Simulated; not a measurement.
Reaction: SO2 (sulfur dioxide, SMILES O=S=O) → SO2+ (parent SMILES S(=O)=O, doublet) + e-
Each species at its own B3LYP-D3(BJ)/def2-TZVP minimum.

Quantity: adiabatic ionisation energy (0 K, harmonic B3LYP-D3(BJ) zero-point energies), in eV. Radicals and triplets start from unrestricted determinants; spin-orbit coupling is neglected. CBS(X,Y): correlation extrapolated as X^-3, Hartree-Fock from the larger set (Q,5: extrapolated as (X+1)exp(-9√X)). A bracket is a step between two methods taken in the basis named. Functionals run without relativity, which enters their misses. Double hybrids freeze cores in their MP2 part. '+ core + X2C': CCSD(T) terms for core correlation (cc-pwCVTZ, 1s frozen past Ne) and scalar relativity (cc-pVTZ-DK). The restricted determinant of O2S (O=S=O, singlet) is unstable towards broken spin symmetry in at least one set run. The UHF reference of O2S+ (parent SMILES O=S=O, doublet) is spin-contaminated (<S^2> up to 0.05 over the pure value in the sets run). The determinant of O2S+ (parent SMILES O=S=O, doublet) is a saddle point of the SCF energy; a lower one exists, which strains HF and MP2.

Measured: 12.35 eV (CCCBDB table in ASE).

Q: What does PBE/def2-TZVPD give here, and how do the other levels compare?

A: PBE gives 11.94 eV, 0.41 eV below it. Errors of the others: r2SCAN/def2-TZVPD -0.34; PBE0/def2-TZVPD -0.13; B2PLYP/def2-TZVPD -0.20; CCSD(T)/CBS(cc-pV(Q+d)Z,cc-pV(5+d)Z) + core + X2C 0.05; CCSD(T)/CBS(cc-pV(Q+d)Z,cc-pV(5+d)Z) + [CCSDT(Q) - CCSD(T)]/cc-pV(T+d)Z + core + X2C 0.00 eV. Nearer than PBE: r2SCAN/def2-TZVPD, PBE0/def2-TZVPD, B2PLYP/def2-TZVPD, CCSD(T)/CBS(cc-pV(Q+d)Z,cc-pV(5+d)Z) + core + X2C, CCSD(T)/CBS(cc-pV(Q+d)Z,cc-pV(5+d)Z) + [CCSDT(Q) - CCSD(T)]/cc-pV(T+d)Z + core + X2C.
